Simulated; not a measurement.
The same path of BClH2 + H (5 atoms, charge 0, multiplicity 2) was run twice with different band settings. Lost on the way: B1–Cl2. Made: Cl2–H5.

Level of theory: UKS PBE-D4/def2-SVP.

Relaxed end points:

```xyz
5
Properties=species:S:1:pos:R:3
B 0.000 0.000 -0.202
Cl 0.000 0.000 1.544
H 1.069 0.000 -0.772
H -1.069 0.000 -0.772
H 0.000 0.000 4.901
```

```xyz
5
Properties=species:S:1:pos:R:3
B 0.000 0.000 -0.439
Cl 0.000 0.000 2.874
H 1.097 0.000 -0.956
H -1.097 0.000 -0.956
H 0.000 0.000 4.177
```

Common settings: movable images 5; climbing image yes; spring 5.0 eV/Å²; optimiser quadratic models (default); start path through a guess of the saddle point; iteration limit 60; end points relaxed.

| run | force threshold |
| --- | --- |
| 1 | 0.03 eV/Å |
| 2 | 0.5 eV/Å |

Q: What does each run give, and how far can it be trusted?

A: Run 1: converged after 10 iterations, highest image 1.313 eV above the first end. A vibrational analysis at the climbing image gives 2 clearly imaginary modes (811i, 308i cm⁻¹): a point of higher order. A lower path may pass nearby, or the ends, which weren't checked, may share the extra mode.
Run 2: converged after 6 iterations, highest image 1.285 eV above the first end. The threshold of 0.5 eV/Å is loose, so the images may lie well off the minimum-energy path. The order of the point at the top wasn't checked.

Wall-clock times: PBE-D4/def2-SVP relaxation (2 runs, 5 atoms), 8 to 10 s each; PBE-D4/def2-SVP vibrational analysis, 15 s; PBE-D4/def2-SVP path search (2 runs, 5 atoms), 51 to 72 s each. They ran on one thread of Arm Neoverse V1. This isn't a like-for-like benchmark. The hosts were shared, so the times are rough. The program was a development build.
